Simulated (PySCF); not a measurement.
# [BF2]+ (SMILES F[B+]F) at 5 levels

Wanted: a comparison of 5 runs (HF/3-21G, B3LYP/6-31G*, M06-2X/6-31+G*, CAM-B3LYP/def2-SVPD, wB97X/def2-SVPD) of [BF2]+. 

The calculation is run with PySCF 2.14.0.

### Step 1. The structure to begin with

[BF2]+: 3 atoms, total charge +1, spin state singlet. SMILES: `F[B+]F`. Geometry: relaxed at PBE0-D4/def2-TZVP.

Bond lengths: F1–B2 1.226 Å, B2–F3 1.226 Å. Angles: F1–B2–F3 180.0°.

### Step 2. Energy and forces at HF/3-21G (run 1)

calc.py

```python
# F[B+]F
from pyscf import gto

mol = gto.Mole()
mol.atom = 'F 0.329710 1.140520 0.307700; B 0.000000 -0.000000 0.000000; F -0.329720 -1.140520 -0.307700'
mol.charge = 1
mol.max_memory = 1860
mol.verbose = 4
mol.basis = '3-21g'
mol.build()

hf = mol.RHF()
hf.conv_tol = 1e-10
hf.kernel()
if not hf.converged:
    hf = hf.newton().run(hf.mo_coeff, hf.mo_occ)

energy = hf.e_tot
print('E = %.10f Eh' % energy)
grad = hf.nuc_grad_method().kernel()
hf.analyze()
```

Started as:

```
$ OMP_NUM_THREADS=1 python calc.py
```

What it wrote:

```text
PySCF version 2.14.0

[INPUT] num. atoms = 3
[INPUT] num. electrons = 22
[INPUT] charge = 1
[INPUT] spin (= nelec alpha-beta = 2S) = 0
[INPUT] symmetry False subgroup None
[INPUT] Mole.unit = angstrom
[INPUT] Symbol           X                Y                Z      unit          X                Y                Z       unit  Magmom
[INPUT]  1 F      0.329710000000   1.140520000000   0.307700000000 AA    0.623061600530   2.155270439589   0.581468728529 Bohr   0.0
[INPUT]  2 B      0.000000000000   0.000000000000   0.000000000000 AA    0.000000000000   0.000000000000   0.000000000000 Bohr   0.0
[INPUT]  3 F     -0.329720000000  -1.140520000000  -0.307700000000 AA   -0.623080497792  -2.155270439589  -0.581468728529 Bohr   0.0

nuclear repulsion = 56.306969313719
number of shells = 15
number of NR pGTOs = 45
number of NR cGTOs = 27
basis = 3-21g
ecp = {}

[... 49 lines left out ...]
Total Energy =                        -222.083804872378948
[... 2 lines left out ...]
Two-electron Energy =                  134.251166943782493
[... 4 lines left out ...]
MO #1   energy= -26.6138263243912  occ= 2
[... 2 lines left out ...]
MO #4   energy= -2.05057021275068  occ= 2
[... 2 lines left out ...]
MO #7   energy= -1.15215521215621  occ= 2
[... 2 lines left out ...]
MO #10  energy= -1.03140553178029  occ= 2
[... 2 lines left out ...]
MO #13  energy= -0.149516034697229 occ= 0
[... 2 lines left out ...]
MO #16  energy= 0.249305840673182  occ= 0
[... 2 lines left out ...]
MO #19  energy= 0.775677888694343  occ= 0
[... 2 lines left out ...]
MO #22  energy= 2.04186264666538   occ= 0
[... 2 lines left out ...]
MO #25  energy= 2.09028187560357   occ= 0
MO #26  energy= 3.46940388105216   occ= 0
MO #27  energy= 4.05341540226997   occ= 0
 ** Mulliken pop on meta-lowdin orthogonal AOs  **
 ** Mulliken pop  **
pop of  0 F 1s            1.99983
pop of  0 F 2s            1.73538
pop of  0 F 3s            0.00138
pop of  0 F 2px           1.80749
pop of  0 F 2py           1.71516
pop of  0 F 2pz           1.80858
pop of  0 F 3px           0.00054
pop of  0 F 3py           0.00042
pop of  0 F 3pz           0.00055
pop of  1 B 1s            1.99945
pop of  1 B 2s            0.50084
pop of  1 B 3s            0.01627
pop of  1 B 2px           0.37636
pop of  1 B 2py           0.53078
pop of  1 B 2pz           0.37454
pop of  1 B 3px           0.00831
pop of  1 B 3py           0.04696
pop of  1 B 3pz           0.00785
pop of  2 F 1s            1.99983
pop of  2 F 2s            1.73538
pop of  2 F 3s            0.00138
pop of  2 F 2px           1.80749
pop of  2 F 2py           1.71515
pop of  2 F 2pz           1.80858
pop of  2 F 3px           0.00054
pop of  2 F 3py           0.00042
pop of  2 F 3pz           0.00055
 ** Mulliken atomic charges  **
charge of    0F =     -0.06932
charge of    1B =      1.13864
charge of    2F =     -0.06932

WARN: System has nonzero charge 1; the dipole moment is origin-dependent.
Location of origin: [0. 0. 0.]

Dipole moment(X, Y, Z, Debye):  0.00002,  0.00000,  0.00000
```

Wall time 0.81 s (1 thread of Arm Neoverse V1, shared host); peak memory 0.12 GiB.

### Step 3. Energy and forces at B3LYP/6-31G(d) (spherical functions) (run 2)

calc.py

```python
import pyscf.grad
from pyscf import gto, dft

mol = gto.M(
    atom='F 0.329710 1.140520 0.307700; B 0.000000 -0.000000 0.000000; F -0.329720 -1.140520 -0.307700',
    spin=0,
    charge=1,
    basis='6-31g*',
    max_memory=1860,
    verbose=4,
)

myscf = dft.RKS(mol)
myscf.xc = 'b3lyp'
myscf.grids.level = 5
myscf.conv_tol = 1e-10
myscf.kernel()
if not myscf.converged:
    myscf = myscf.newton().run(myscf.mo_coeff, myscf.mo_occ)

e_tot = myscf.e_tot
print(f'total energy: {e_tot:.8f} hartree')
grad = myscf.Gradients().kernel()
myscf.analyze()
```

Started as:

```
$ OMP_NUM_THREADS=1 python calc.py
```

What it wrote:

```text
PySCF version 2.14.0

[INPUT] num. atoms = 3
[INPUT] num. electrons = 22
[INPUT] charge = 1
[INPUT] spin (= nelec alpha-beta = 2S) = 0
[INPUT] symmetry False subgroup None
[INPUT] Mole.unit = angstrom
[INPUT] Symbol           X                Y                Z      unit          X                Y                Z       unit  Magmom
[INPUT]  1 F      0.329710000000   1.140520000000   0.307700000000 AA    0.623061600530   2.155270439589   0.581468728529 Bohr   0.0
[INPUT]  2 B      0.000000000000   0.000000000000   0.000000000000 AA    0.000000000000   0.000000000000   0.000000000000 Bohr   0.0
[INPUT]  3 F     -0.329720000000  -1.140520000000  -0.307700000000 AA   -0.623080497792  -2.155270439589  -0.581468728529 Bohr   0.0

nuclear repulsion = 56.306969313719
number of shells = 18
number of NR pGTOs = 81
number of NR cGTOs = 42
basis = 6-31g*
ecp = {}

[... 62 lines left out ...]
One-electron Energy =                 -414.754959170296843
[... 6 lines left out ...]
MO #2   energy= -25.1131139254742  occ= 2
[... 4 lines left out ...]
MO #7   energy= -0.926458581875384 occ= 2
[... 4 lines left out ...]
MO #12  energy= -0.311721983953865 occ= 0
[... 4 lines left out ...]
MO #17  energy= 0.0785684938400353 occ= 0
[... 4 lines left out ...]
MO #22  energy= 0.801760695105683  occ= 0
[... 4 lines left out ...]
MO #27  energy= 0.96770708699891   occ= 0
[... 4 lines left out ...]
MO #32  energy= 1.44529062638584   occ= 0
[... 4 lines left out ...]
MO #37  energy= 1.76423049735335   occ= 0
[... 4 lines left out ...]
MO #42  energy= 3.30883813827068   occ= 0
[... 13 lines left out ...]
pop of  0 F 3dz^2         0.00296
pop of  0 F 3dxz          0.00069
pop of  0 F 3dx2-y2       0.00763
pop of  1 B 1s            1.99958
pop of  1 B 2s            0.46789
pop of  1 B 3s            0.01059
pop of  1 B 2px           0.41981
pop of  1 B 2py           0.54384
pop of  1 B 2pz           0.41835
pop of  1 B 3px           0.01346
pop of  1 B 3py           0.03894
pop of  1 B 3pz           0.01316
pop of  1 B 3dxy          0.00391
pop of  1 B 3dyz          0.00397
pop of  1 B 3dz^2         0.00125
pop of  1 B 3dxz          0.00063
pop of  1 B 3dx2-y2       0.00258
pop of  2 F 1s            1.99997
pop of  2 F 2s            1.72820
pop of  2 F 3s            0.00164
pop of  2 F 2px           1.77605
pop of  2 F 2py           1.72014
pop of  2 F 2pz           1.77671
pop of  2 F 3px           0.00213
pop of  2 F 3py           0.00201
pop of  2 F 3pz           0.00214
pop of  2 F 3dxy          0.00548
pop of  2 F 3dyz          0.00526
pop of  2 F 3dz^2         0.00296
pop of  2 F 3dxz          0.00069
pop of  2 F 3dx2-y2       0.00763
 ** Mulliken atomic charges  **
charge of    0F =     -0.03101
charge of    1B =      1.06202
charge of    2F =     -0.03101

WARN: System has nonzero charge 1; the dipole moment is origin-dependent.
Location of origin: [0. 0. 0.]

Dipole moment(X, Y, Z, Debye):  0.00000, -0.00002, -0.00001
```

Wall time 4.5 s (1 thread of Arm Neoverse V1, shared host); peak memory 0.45 GiB.

### Step 4. Energy and gradient at M06-2X/6-31+G(d) (spherical functions) (run 3)

input.xyz

```xyz
3
BF2
F      0.329710     1.140520     0.307700
B      0.000000     0.000000     0.000000
F     -0.329720    -1.140520    -0.307700
```

input.py

```python
import pyscf.grad
from pyscf import gto, dft

mol = gto.M(
    atom='input.xyz',
    spin=0,
    charge=1,
    verbose=4,
    max_memory=1860,
    basis='6-31+g*',
)

mf = dft.RKS(mol, xc='m06-2x')
mf.grids.level = 5
mf.conv_tol = 1e-10
mf.kernel()
if not mf.converged:
    mf = mf.newton().run(mf.mo_coeff, mf.mo_occ)

etot = mf.e_tot
print('E(%s) = %.9f' % ('M06-2X', etot))
grad = mf.Gradients().kernel()
mf.analyze()
```

Started as:

```
$ OMP_NUM_THREADS=1 python input.py
```

What it wrote:

```text
PySCF version 2.14.0

[INPUT] num. atoms = 3
[INPUT] num. electrons = 22
[INPUT] charge = 1
[INPUT] spin (= nelec alpha-beta = 2S) = 0
[INPUT] symmetry False subgroup None
[INPUT] Mole.unit = angstrom
[INPUT] Symbol           X                Y                Z      unit          X                Y                Z       unit  Magmom
[INPUT]  1 F      0.329710000000   1.140520000000   0.307700000000 AA    0.623061600530   2.155270439589   0.581468728529 Bohr   0.0
[INPUT]  2 B      0.000000000000   0.000000000000   0.000000000000 AA    0.000000000000   0.000000000000   0.000000000000 Bohr   0.0
[INPUT]  3 F     -0.329720000000  -1.140520000000  -0.307700000000 AA   -0.623080497792  -2.155270439589  -0.581468728529 Bohr   0.0

nuclear repulsion = 56.306969313719
number of shells = 24
number of NR pGTOs = 93
number of NR cGTOs = 54
basis = 6-31+g*
ecp = {}

[... 50 lines left out ...]
converged SCF energy = -224.180796004658
[... 17 lines left out ...]
DFT Exchange-Correlation Energy =      -24.622643270383229
[... 7 lines left out ...]
MO #6   energy= -1.03591003039923  occ= 2
[... 5 lines left out ...]
MO #12  energy= -0.280271150006226 occ= 0
[... 5 lines left out ...]
MO #18  energy= -0.095316491763759 occ= 0
[... 5 lines left out ...]
MO #24  energy= 0.0992384880946579 occ= 0
[... 5 lines left out ...]
MO #30  energy= 0.591980993551094  occ= 0
[... 5 lines left out ...]
MO #36  energy= 1.18612754838665   occ= 0
[... 5 lines left out ...]
MO #42  energy= 1.50761097029154   occ= 0
[... 5 lines left out ...]
MO #48  energy= 1.83326734533013   occ= 0
[... 5 lines left out ...]
MO #54  energy= 3.53918457148079   occ= 0
[... 25 lines left out ...]
pop of  1 B 2py           0.55679
pop of  1 B 2pz           0.36683
pop of  1 B 3px           0.01961
pop of  1 B 3py           0.03400
pop of  1 B 3pz           0.01944
pop of  1 B 4px           0.00037
pop of  1 B 4py           0.00334
pop of  1 B 4pz           0.00033
pop of  1 B 3dxy          0.00613
pop of  1 B 3dyz          0.00625
pop of  1 B 3dz^2         0.00189
pop of  1 B 3dxz          0.00099
pop of  1 B 3dx2-y2       0.00381
pop of  2 F 1s            1.99999
pop of  2 F 2s            1.73087
pop of  2 F 3s            0.00193
pop of  2 F 4s            0.00070
pop of  2 F 2px           1.79145
pop of  2 F 2py           1.72242
pop of  2 F 2pz           1.79226
pop of  2 F 3px           0.00458
pop of  2 F 3py           0.00265
pop of  2 F 3pz           0.00460
pop of  2 F 4px           0.00315
pop of  2 F 4py           0.00176
pop of  2 F 4pz           0.00317
pop of  2 F 3dxy          0.00569
pop of  2 F 3dyz          0.00551
pop of  2 F 3dz^2         0.00287
pop of  2 F 3dxz          0.00075
pop of  2 F 3dx2-y2       0.00722
 ** Mulliken atomic charges  **
charge of    0F =     -0.08154
charge of    1B =      1.16308
charge of    2F =     -0.08154

WARN: System has nonzero charge 1; the dipole moment is origin-dependent.
Location of origin: [0. 0. 0.]

Dipole moment(X, Y, Z, Debye):  0.00001,  0.00001,  0.00000
```

Run time: 9.6 s. Hardware: 1 thread of Arm Neoverse V1, shared host; peak memory 0.55 GiB.

Run 4 isn't shown in full; the table further down has it.

### Step 5. Energy and gradient at wB97X/def2-SVPD (run 5)

job.py

```python
import pyscf.grad
from pyscf import gto, dft

mol = gto.M(
    atom='''
F      0.623062     2.155270     0.581469
B      0.000000     0.000000     0.000000
F     -0.623080    -2.155270    -0.581469
''',
    max_memory=1860,
    verbose=4,
    basis='def2-svpd',
    charge=1,
    unit='bohr',
)

mf = dft.RKS(mol, xc='wb97x')
mf.conv_tol = 1e-10
mf.grids.level = 5
mf.kernel()
if not mf.converged:
    mf = mf.newton().run(mf.mo_coeff, mf.mo_occ)

etot = mf.e_tot
print('E = %.10f Eh' % etot)
grad = mf.Gradients().kernel()
mf.analyze()
```

Started as:

```
$ OMP_NUM_THREADS=1 python job.py
```

What it wrote:

```text
PySCF version 2.14.0

[INPUT] num. atoms = 3
[INPUT] num. electrons = 22
[INPUT] charge = 1
[INPUT] spin (= nelec alpha-beta = 2S) = 0
[INPUT] symmetry False subgroup None
[INPUT] Mole.unit = bohr
[INPUT] Symbol           X                Y                Z      unit          X                Y                Z       unit  Magmom
[INPUT]  1 F      0.329710211390   1.140519767380   0.307700143656 AA    0.623062000000   2.155270000000   0.581469000000 Bohr   0.0
[INPUT]  2 B      0.000000000000   0.000000000000   0.000000000000 AA    0.000000000000   0.000000000000   0.000000000000 Bohr   0.0
[INPUT]  3 F     -0.329719736580  -1.140519767380  -0.307700143656 AA   -0.623080000000  -2.155270000000  -0.581469000000 Bohr   0.0

nuclear repulsion = 56.3069779116238
number of shells = 26
number of NR pGTOs = 96
number of NR cGTOs = 66
basis = def2-svpd
ecp = {}

[... 64 lines left out ...]
Nuclear Repulsion Energy =              56.306977911623761
[... 8 lines left out ...]
MO #3   energy= -7.40648684798148  occ= 2
[... 6 lines left out ...]
MO #10  energy= -0.933393765502844 occ= 2
[... 6 lines left out ...]
MO #17  energy= 0.01774623815008   occ= 0
[... 6 lines left out ...]
MO #24  energy= 0.159486124342335  occ= 0
[... 6 lines left out ...]
MO #31  energy= 0.368027197895897  occ= 0
[... 6 lines left out ...]
MO #38  energy= 0.621224363077534  occ= 0
[... 6 lines left out ...]
MO #45  energy= 1.01787250453505   occ= 0
[... 6 lines left out ...]
MO #52  energy= 1.52885311034617   occ= 0
[... 6 lines left out ...]
MO #59  energy= 3.03545896761186   occ= 0
[... 6 lines left out ...]
MO #66  energy= 4.19877177832546   occ= 0
[... 37 lines left out ...]
pop of  1 B 3dz^2         0.00140
pop of  1 B 3dxz          0.00058
pop of  1 B 3dx2-y2       0.00310
pop of  1 B 4dxy          0.00361
pop of  1 B 4dyz          0.00372
pop of  1 B 4dz^2         0.00095
pop of  1 B 4dxz          0.00061
pop of  1 B 4dx2-y2       0.00170
pop of  2 F 1s            1.99997
pop of  2 F 2s            1.71848
pop of  2 F 3s            0.00358
pop of  2 F 4s            0.00053
pop of  2 F 2px           1.78948
pop of  2 F 2py           1.72774
pop of  2 F 2pz           1.79021
pop of  2 F 3px           0.00431
pop of  2 F 3py           0.00226
pop of  2 F 3pz           0.00434
pop of  2 F 4px           0.00221
pop of  2 F 4py           0.00149
pop of  2 F 4pz           0.00222
pop of  2 F 3dxy          0.00468
pop of  2 F 3dyz          0.00448
pop of  2 F 3dz^2         0.00256
pop of  2 F 3dxz          0.00058
pop of  2 F 3dx2-y2       0.00663
pop of  2 F 4dxy          0.00093
pop of  2 F 4dyz          0.00086
pop of  2 F 4dz^2         0.00062
pop of  2 F 4dxz          0.00010
pop of  2 F 4dx2-y2       0.00169
 ** Mulliken atomic charges  **
charge of    0F =     -0.06996
charge of    1B =      1.13992
charge of    2F =     -0.06996

WARN: System has nonzero charge 1; the dipole moment is origin-dependent.
Location of origin: [0. 0. 0.]

Dipole moment(X, Y, Z, Debye):  0.00001,  0.00000,  0.00000
```

Run time: 9.3 s. Hardware: 1 thread of Arm Neoverse V1, shared host; peak memory 0.65 GiB.

### Step 6. The series

```csv
run,level,integration grid,energy (Eh),HOMO energy (eV),LUMO energy (eV),HOMO–LUMO gap (eV),wall time
1,HF/3-21G,–,-222.083805,-28.07,-4.46,23.61,0.81 s
2,B3LYP/6-31G* (spherical functions),5,-224.247207,-22.16,-8.48,13.68,4.5 s
3,M06-2X/6-31+G* (spherical functions),5,-224.180796,-24.82,-7.63,17.19,9.6 s
4,CAM-B3LYP/def2-SVPD,5,-224.023441,-24.43,-7.53,16.91,9.3 s
5,wB97X/def2-SVPD,5,-224.033590,-25.40,-6.06,19.34,9.3 s
```

### Step 7. Summary of results

| quantity | value |
| --- | --- |
| run 5: total energy | -224.03359 Eh |
| run 5: HOMO energy | -25.40 eV |
| run 5: LUMO energy | -6.06 eV |
| run 5: HOMO–LUMO gap | 19.34 eV |
| run 5: largest force on an atom | 0.441 eV/Å |

What this shows: The HOMO–LUMO gap runs from 13.68 eV (B3LYP/6-31G*) to 23.61 eV (HF/3-21G). The two ends differ in method and basis. Totals of different functionals can't be ranked against each other. All runs together took 34 s, the longest 9.6 s.
